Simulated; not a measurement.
Input file for the program: R-r2SCAN/def2-TZVPPD on PH3 (SMILES P) with ghost functions, monomers drawn apart or pushed together. Files ending in .json are basis or fitting sets from the Basis Set Exchange.

Input:
```yaml
crystal:
  periodic: [false, false, false]
  atoms:
    - {symbol: P, position_ang: [-0.17174498, 0.15678966, -0.14074234]}
    - {symbol: H, position_ang: [-1.49194435, -0.11720154, 0.29923090]}
    - {symbol: H, position_ang: [-0.48995360, -0.05068976, -1.50775205]}
    - {symbol: H, position_ang: [0.26103284, -1.17997218, 0.05251970]}
basis:
  gaussian:
    orbitals: def2-TZVPPD.json
    ghost_atoms:
      - {symbol: H, position_ang: [0.13870204, -0.28543002, 3.98568677]}
      - {symbol: H, position_ang: [0.36395882, 0.20455923, 3.47256730]}
hamiltonian:
  xc: {name: r2SCAN}
scf: {lower_state_search: off}
```

It printed:

```
WARN dft: RAYON_NUM_THREADS=2 ignored (pool sized by the plan → 2); use --threads N
Functional definition: r2SCAN
these checks for a lower state are left out or cut short: stability, starts, cluster_reference, orbital_swaps, neighbouring_geometries, increment
integrals: 0.03 GiB planned
597 factors; their error is unknown
mean field: 0.32 GiB planned
mean field evaluation 1: about -9336.1557 eV, gradient 1.4e1 eV
mean field evaluation 2: about -9336.4727 eV, gradient 1.2e1 eV
mean field evaluation 4: about -9336.8137 eV, gradient 4.1e-1 eV
mean field evaluation 8: about -9336.7937 eV, gradient 5.5e-3 eV
mean field -9336.79367912 eV, -343.1208390016 hartree, gradient 5.9e-6 eV, S^2 0.000000; 0 other end points of the search recorded, 0 dependent functions left out
reference -9336.79368837 eV, -343.1208393414 hartree; 9, 9 occupied and 124, 124 virtual orbitals, 597 factors
Total energy: -9336.79368837 eV, -343.1208393414 hartree
Checks for a lower state left out: stability, starts, cluster_reference, orbital_swaps, neighbouring_geometries, increment
```

The calculation finished and met its thresholds.

Cost: roughly 1.6 core-seconds.
